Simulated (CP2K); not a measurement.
**UBLYP-D3(BJ)/DZVP-MOLOPT-SR-GTH (core potential) run of BN (boron nitride)**

What is the energy change on altering one bond length of BN (boron nitride) at UBLYP-D3(BJ)/DZVP-MOLOPT-SR-GTH (core potential)? 

The calculation is run with CP2K 2026.2.

8 further runs of the same task are left out: 7 that didn't finish, 1 set aside as unsound or not needed.

## 1. Starting point

BN has 2 atoms, charge 0, and is taken as a triplet. SMILES: `B#N`. Geometry: relaxed at PBE0-D4/def2-TZVP.

Bond lengths: B1–N2 1.315 Å.

## 2. A single-point energy at UBLYP-D3(BJ)/DZVP-MOLOPT-SR-GTH (core potential)

File gas.inp:

```
&GLOBAL
    PROJECT gas
    RUN_TYPE ENERGY
    PRINT_LEVEL MEDIUM
&END GLOBAL

&FORCE_EVAL
    METHOD QUICKSTEP
    &DFT
        BASIS_SET_FILE_NAME BASIS_MOLOPT
        POTENTIAL_FILE_NAME GTH_POTENTIALS
        MULTIPLICITY 3
        LSD T
        &QS
            METHOD GPW
            EPS_DEFAULT 1.0E-10
        &END QS
        &MGRID
            CUTOFF 400
            REL_CUTOFF 50
            NGRIDS 4
        &END MGRID
        &POISSON
            PERIODIC NONE
            POISSON_SOLVER MULTIPOLE
        &END POISSON
        &SCF
            SCF_GUESS ATOMIC
            EPS_SCF 1.0E-06
            MAX_SCF 50
            &OT
                MINIMIZER DIIS
                PRECONDITIONER FULL_ALL
            &END OT
            &OUTER_SCF
                EPS_SCF 1.0E-06
                MAX_SCF 8
            &END OUTER_SCF
        &END SCF
        &XC
            &XC_FUNCTIONAL BLYP
            &END XC_FUNCTIONAL
            &VDW_POTENTIAL
                POTENTIAL_TYPE PAIR_POTENTIAL
                &PAIR_POTENTIAL
                    TYPE DFTD3(BJ)
                    PARAMETER_FILE_NAME dftd3.dat
                    REFERENCE_FUNCTIONAL BLYP
                    R_CUTOFF 15
                &END PAIR_POTENTIAL
            &END VDW_POTENTIAL
        &END XC
        &PRINT
            &MOMENTS
                PERIODIC F
                REFERENCE COM
                MAX_MOMENT 1
            &END MOMENTS
            &MO_CUBES
                NLUMO 1
                NHOMO -1
                WRITE_CUBE F
            &END MO_CUBES
            &HIRSHFELD OFF
            &END HIRSHFELD
        &END PRINT
    &END DFT
    &SUBSYS
        &CELL
            ABC 7 7 8.3
            PERIODIC NONE
        &END CELL
        &COORD
            B      3.500000     3.500000     3.492265
            N      3.500000     3.500000     4.807735
        &END COORD
        &KIND B
            BASIS_SET DZVP-MOLOPT-SR-GTH-q3
            POTENTIAL GTH-BLYP-q3
        &END KIND
        &KIND N
            BASIS_SET DZVP-MOLOPT-SR-GTH-q5
            POTENTIAL GTH-BLYP-q5
        &END KIND
    &END SUBSYS
&END FORCE_EVAL
```

Command:

```console
$ OMP_NUM_THREADS=1 cp2k.psmp gas.inp > gas.out
```

The program printed:

```text
CP2K| version string:                                       CP2K version 2026.2
[...]
 GLOBAL| Method name                                                        CP2K
[...]
 GLOBAL| Run type                                                         ENERGY
[...]
 DFT| Spin unrestricted (spin-polarized) Kohn-Sham calculation               UKS
 DFT| Multiplicity                                                             3
[...]
 DFT| Charge                                                                   0
[...]
 FUNCTIONAL| BECKE88:
 FUNCTIONAL| LYP:
[...]
 QS| Method:                                                                 GPW
[...]
 QS| Density cutoff [a.u.]:                                                200.0
[...]
 QS| Relative density cutoff [a.u.]:                                        25.0
[...]
                             - Atoms:                                          2
[...]
                             - Spherical basis functions:                     26
[...]
 Number of electrons:                                                          5
[...]
     1 OT DIIS     0.15E+00    0.6     0.14661600       -11.8801558216 -1.19E+01
[...]
    47 OT DIIS     0.15E+00    0.6     0.00000092       -12.5403523143 -2.20E-09
  *** SCF run converged in    47 steps ***
[...]
  Overlap energy of the core charge distribution:               0.00000651298564
  Self energy of the core charge distribution:                -30.91825158106182
  Core Hamiltonian energy:                                      8.94901644228216
  Hartree energy:                                              12.81159444349920
  Exchange-correlation energy:                                 -3.38134467010726
  Dispersion energy:                                           -0.00137346189480
  Total energy:                                               -12.54035231429687
[...]
                     Mulliken Population Analysis
 #  Atom  Element  Kind  Atomic population (alpha,beta) Net charge  Spin moment
       1     B        1         2.047995     0.904240     0.047765     1.143756
       2     N        2         2.952005     2.095760    -0.047765     0.856244
 # Total charge and spin        5.000000     3.000000     0.000000     2.000000
[...]
  Dipole moment [Debye]
    X= -0.5205049E-05 Y= -0.2064314E-04 Z= -0.1951197E+01  Total=      1.9511972
[...]
 HOMO - LUMO gap [eV] :    0.847447
 ENERGY| Total FORCE_EVAL ( QS ) energy [hartree]            -12.540352314296873
[...]
```

Wall time 30 s (1 thread of Arm Neoverse V2, shared host); peak memory 0.53 GiB.

## 3. The distorted shape, same level

File run.inp:

```
&GLOBAL
   PROJECT run
   RUN_TYPE ENERGY
   PRINT_LEVEL MEDIUM
&END GLOBAL

&FORCE_EVAL
   METHOD QS
   &DFT
      BASIS_SET_FILE_NAME BASIS_MOLOPT
      POTENTIAL_FILE_NAME GTH_POTENTIALS
      CHARGE 0
      MULTIPLICITY 3
      LSD T
      &QS
         METHOD GPW
         EPS_DEFAULT 1.0E-10
      &END QS
      &MGRID
         CUTOFF 400
         REL_CUTOFF 50
         NGRIDS 4
      &END MGRID
      &POISSON
         PERIODIC NONE
         POISSON_SOLVER MULTIPOLE
      &END POISSON
      &SCF
         SCF_GUESS ATOMIC
         EPS_SCF 1.0E-06
         MAX_SCF 50
         &OT ON
            MINIMIZER CG
            PRECONDITIONER FULL_ALL
         &END OT
         &OUTER_SCF
            EPS_SCF 1.0E-06
            MAX_SCF 8
         &END OUTER_SCF
      &END SCF
      &XC
         &XC_FUNCTIONAL BLYP
         &END XC_FUNCTIONAL
         &VDW_POTENTIAL
            POTENTIAL_TYPE PAIR_POTENTIAL
            &PAIR_POTENTIAL
               TYPE DFTD3(BJ)
               PARAMETER_FILE_NAME dftd3.dat
               REFERENCE_FUNCTIONAL BLYP
               R_CUTOFF 15
            &END PAIR_POTENTIAL
         &END VDW_POTENTIAL
      &END XC
      &PRINT
         &MOMENTS
            PERIODIC F
            REFERENCE COM
            MAX_MOMENT 1
         &END MOMENTS
         &MO_CUBES
            NLUMO 5
            NHOMO -1
            WRITE_CUBE F
         &END MO_CUBES
         &HIRSHFELD OFF
         &END HIRSHFELD
      &END PRINT
   &END DFT
   &SUBSYS
      &CELL
         ABC [angstrom] 7 7 9.9
         PERIODIC NONE
      &END CELL
      &COORD
         B      0.000000     0.000000    -1.602050
         N      0.000000     0.000000     1.291950
      &END COORD
      &TOPOLOGY
         &CENTER_COORDINATES
         &END CENTER_COORDINATES
      &END TOPOLOGY
      &KIND B
         BASIS_SET DZVP-MOLOPT-SR-GTH-q3
         POTENTIAL GTH-BLYP-q3
      &END KIND
      &KIND N
         BASIS_SET DZVP-MOLOPT-SR-GTH-q5
         POTENTIAL GTH-BLYP-q5
      &END KIND
   &END SUBSYS
&END FORCE_EVAL
```

Command:

```console
$ OMP_NUM_THREADS=1 cp2k.psmp -i run.inp > run.out 2>&1
```

The program printed:

```text
CP2K| version string:                                       CP2K version 2026.2
[...]
 GLOBAL| Method name                                                        CP2K
[...]
 GLOBAL| Run type                                                         ENERGY
[...]
 DFT| Spin unrestricted (spin-polarized) Kohn-Sham calculation               UKS
 DFT| Multiplicity                                                             3
[...]
 DFT| Charge                                                                   0
[...]
 FUNCTIONAL| BECKE88:
 FUNCTIONAL| LYP:
[...]
 QS| Method:                                                                 GPW
[...]
 QS| Density cutoff [a.u.]:                                                200.0
[...]
 QS| Relative density cutoff [a.u.]:                                        25.0
[...]
                             - Atoms:                                          2
[...]
                             - Spherical basis functions:                     26
[...]
 Number of electrons:                                                          5
[...]
     1 OT CG       0.15E+00    0.7     0.13763647       -11.8970704282 -1.19E+01
[...]
    11 OT CG       0.50E+00    0.7     0.00000088       -12.3817504641 -5.70E-10
  *** SCF run converged in    11 steps ***
[...]
  Overlap energy of the core charge distribution:               0.00000000000000
  Self energy of the core charge distribution:                -30.91825158106182
  Core Hamiltonian energy:                                      8.48332884423615
  Hartree energy:                                              13.26473627561086
  Exchange-correlation energy:                                 -3.21019969185643
  Dispersion energy:                                           -0.00136431106307
  Total energy:                                               -12.38175046413431
[...]
                     Mulliken Population Analysis
 #  Atom  Element  Kind  Atomic population (alpha,beta) Net charge  Spin moment
       1     B        1         1.051769     1.803860     0.144371    -0.752092
       2     N        2         3.948231     1.196140    -0.144371     2.752092
 # Total charge and spin        5.000000     3.000000    -0.000000     2.000000
[...]
  Dipole moment [Debye]
    X= -0.3888147E-05 Y= -0.2152432E-05 Z= -0.1846653E+01  Total=      1.8466525
[...]
 HOMO - LUMO gap [eV] :    1.076789
 ENERGY| Total FORCE_EVAL ( QS ) energy [hartree]            -12.381750464134313
[...]
```

Wall time 70 s (1 thread of Arm Neoverse V2, shared host); peak memory 0.61 GiB.

## 4. Summary of results

At UBLYP-D3(BJ)/DZVP-MOLOPT-SR-GTH (core potential):

| quantity | value |
| --- | --- |
| first shape: total energy | -12.54035 Eh |
| first shape: dipole moment | 1.95 D |
| first shape: HOMO energy (highest over α and β) | -7.10 eV |
| first shape: LUMO energy (lowest over α and β) | -6.26 eV |
| first shape: dispersion energy | -3.61 kJ/mol |
| first shape: ⟨S²⟩ | 2.003 |
| distorted shape: total energy | -12.38175 Eh |
| distorted shape: dipole moment | 1.85 D |
| distorted shape: HOMO energy (highest over α and β) | -4.93 eV |
| distorted shape: LUMO energy (lowest over α and β) | -3.85 eV |
| distorted shape: dispersion energy | -3.58 kJ/mol |
| distorted shape: ⟨S²⟩ | 2.624 |
| energy change with the B1–N2 bond stretched from 1.315 to 2.894 Å | 4.316 eV |

**Reading.** With the B1–N2 bond stretched from 1.315 to 2.894 Å the energy rises by 4.32 eV (100 kcal/mol). The first shape isn't relaxed at this level, so the change isn't measured from a minimum. ⟨S²⟩ (distorted shape) is 2.62 where a pure triplet has 2.00: the reference is spin-contaminated.
